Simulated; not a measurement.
# How far each method lies from full CI for HAlC, singlet

Geometry: a point of a stretch scan, not a stationary point.

```json
{"atom": "Al", "x (Å)": "0.0000", "y (Å)": "0.0000", "z (Å)": "-0.7815"}
{"atom": "C", "x (Å)": "0.0000", "y (Å)": "0.0000", "z (Å)": "-2.7050"}
{"atom": "H", "x (Å)": "0.0000", "y (Å)": "0.0000", "z (Å)": "3.4865"}
```

Basis 6-31G. Only valence electrons are correlated (noble-gas cores frozen), which leaves 8 electrons in 18 orbitals. Prefix R: restricted or restricted open-shell reference. Active spaces: valence = (8e, 9o) chosen from the atoms' valence shells.

Full CI is exact within this basis and frozen core; it isn't the basis-set limit.

The determinant fills πx and πy unequally, so it is a mixture of Σ and Δ, which weighs on every level built on one determinant.

- UHF ⟨S²⟩: 2.193
- T1 diagnostic (RCCSD): 0.1085
- largest doubles amplitude (RCCSD): 0.883

**Question.** From what is known of these methods and the diagnostics, rank them by the size of their error in total energy against full CI in 6-31G, smallest first (an estimate: the text doesn't fix the numbers).
A. NEVPT2 (valence space)
B. MRCISD (valence space)
C. CASSCF (valence space)
D. CISDTQ
E. MRCISD+Q (valence space)

**Answer.** E (16 meV), B (33 meV), A (233 meV), D (294 meV), C (831 meV).

All errors are against full CI in 6-31G. With T1 at 0.109 and a doubles amplitude of 0.88 one determinant is a poor start. Within each family the higher level lies nearer, as is usual though not guaranteed.

The restricted determinant belongs to another symmetry than the lowest state (B2); the lowest full-CI state of the determinant's symmetry (A1) lies 0.589 eV higher, and methods that keep that symmetry describe that state.

The full-CI state has the irrep B2 of C2v, in the program's axes (one component, if the state is degenerate).

Its occupations show that no single determinant describes this state well.

Natural occupations of full CI about the gap: 1.963 1.776 1.715 1.000 0.966 0.280 0.195 0.051 0.024 0.008; effectively unpaired electrons, Σ n²(2−n)², 2.77.

Timing: 26 timed runs behind this (inputs of 3 atoms) needed 0.54 to 47 s of wall time each (median 5.8 s), on one thread of Arm Neoverse V2. Launch command: `dft run in.yaml --threads 1 --pin off --events-out ev --progress --plain --max-ram 2393MiB`. The hosts were shared, and the program was a development build.
